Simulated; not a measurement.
Rock-salt YN: TO phonon frequency at X by level of theory

No measured frequency is used here.

| level (code) | value (cm⁻¹) | cell (Å³/atom) |
|---|---|---|
| LDA | 272 | 14.50 |
| PBE | 282 | 14.76 |
| r²SCAN | (withheld) | 14.67 |

**Question.** Fill in the missing entries.

**Answer.** 
- r²SCAN, value (cm⁻¹): 302

Values are at the level's own equilibrium cell; LDA at the measured cell. Occupations were held fixed, as for an insulator; the LDA run warned of a metallic state, so its frequency is less certain. Cutoffs and k meshes differ between the levels. The program's density-functional and Hartree–Fock values are scalar-relativistic unless marked +SOC, with PAW data made under PBE.
